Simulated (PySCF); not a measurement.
Geometries of 6 isomers of C4H7Cl, from PBE0-D3(BJ)/def2-SVP geometry optimisation, gas phase in PySCF 2.14.0. One conformer each, no zero-point energy, no frequencies.

Question: Which is lowest in electronic energy at this level?
A.
```xyz
12
angstrom
C      1.884    0.081    0.356
C      0.714    0.629    0.031
C     -0.473    0.671    0.934
C     -1.701    0.010    0.343
Cl    -0.858    2.408    1.297
H      2.718    0.058   -0.349
H      2.052   -0.365    1.342
H      0.568    1.076   -0.959
H     -0.222    0.225    1.907
H     -1.976    0.483   -0.611
H     -2.557    0.092    1.028
H     -1.495   -1.056    0.157
```
B.
```xyz
12
angstrom
C      1.376   -0.077    0.667
C      0.176    0.646    0.126
Cl     0.416    2.408    0.083
C     -1.212    0.173    0.417
C     -0.649    0.063   -0.976
H      1.596    0.246    1.695
H      1.190   -1.162    0.677
H      2.262    0.117    0.045
H     -1.976    0.932    0.598
H     -1.319   -0.735    1.017
H     -1.034    0.748   -1.735
H     -0.362   -0.923   -1.354
```
C.
```xyz
12
angstrom
C      2.081   -0.508    0.126
C      1.144    0.427    0.276
Cl     1.419    1.758    1.375
C     -0.184    0.470   -0.414
C     -1.374    0.351    0.532
H      3.027   -0.470    0.669
H      1.906   -1.339   -0.561
H     -0.201   -0.344   -1.156
H     -0.252    1.417   -0.976
H     -1.363    1.160    1.277
H     -2.321    0.413   -0.024
H     -1.354   -0.608    1.072
```
D.
```xyz
12
angstrom
C      1.957    0.243   -0.039
C      0.531   -0.059   -0.339
C     -0.515    0.032    0.489
C     -1.933   -0.280    0.149
Cl    -0.304    0.555    2.145
H      2.087    0.573    1.000
H      2.341    1.034   -0.705
H      2.591   -0.644   -0.205
H      0.294   -0.396   -1.355
H     -2.574    0.603    0.299
H     -2.324   -1.079    0.798
H     -2.015   -0.602   -0.898
```
E.
```xyz
12
angstrom
C     -1.442    0.319   -0.375
C     -0.304    0.238    0.640
C      0.960   -0.286    0.044
C      2.115    0.366   -0.099
Cl     2.379    1.996    0.426
H     -2.366    0.684    0.097
H     -1.186    1.005   -1.197
H     -1.658   -0.666   -0.818
H     -0.116    1.228    1.081
H     -0.604   -0.426    1.471
H      0.945   -1.310   -0.348
H      2.998   -0.081   -0.559
```
F.
```xyz
12
angstrom
C      1.187    0.359    0.465
C     -0.055   -0.457    0.699
C     -0.828   -1.057   -0.446
C     -1.398    0.084    0.332
Cl    -2.775   -0.186    1.394
H      1.377    1.046    1.304
H      1.099    0.963   -0.452
H      2.070   -0.289    0.351
H     -0.052   -1.063    1.612
H     -0.495   -0.854   -1.469
H     -1.283   -2.039   -0.299
H     -1.451    1.068   -0.142
```

Answer: D. That is `C/C=C(/C)Cl`, 3.7 kcal/mol below the next.

| SMILES | atoms numbered as above | E (Eh) | relative (kcal/mol) | relative (kJ/mol) | dipole (D) |
| --- | --- | --- | --- | --- | --- |
| C/C=C(/C)Cl | [CH3:1]/[CH:2]=[C:3](/[CH3:4])[Cl:5] | -616.23332 | 0.0 | 0.0 | 1.51 |
| C=C(Cl)CC | [CH2:1]=[C:2]([Cl:3])[CH2:4][CH3:5] | -616.22736 | 3.7 | 15.6 | 1.50 |
| CC/C=C\Cl | [CH3:1][CH2:2]/[CH:3]=[CH:4]\[Cl:5] | -616.22506 | 5.2 | 21.7 | 1.47 |
| C=C[C@H](C)Cl | [CH2:1]=[CH:2][C@H:3]([CH3:4])[Cl:5] | -616.22331 | 6.3 | 26.3 | 1.96 |
| CC1(Cl)CC1 | [CH3:1][C:2]1([Cl:3])[CH2:4][CH2:5]1 | -616.22310 | 6.4 | 26.8 | 1.84 |
| C[C@@H]1C[C@H]1Cl | [CH3:1][C@@H:2]1[CH2:3][C@H:4]1[Cl:5] | -616.22069 | 7.9 | 33.1 | 1.93 |

As drawn, the lowest has a C=C bond outside aromatic rings, which the highest lacks; the highest has a three-membered ring, which the lowest lacks.

Cost: 6 timed runs behind this (PBE0-D3(BJ)/def2-SVP geometry optimisation; inputs of 12 atoms) took 11 to 22 s of wall time each (median 17 s), on one thread (processor not recorded).
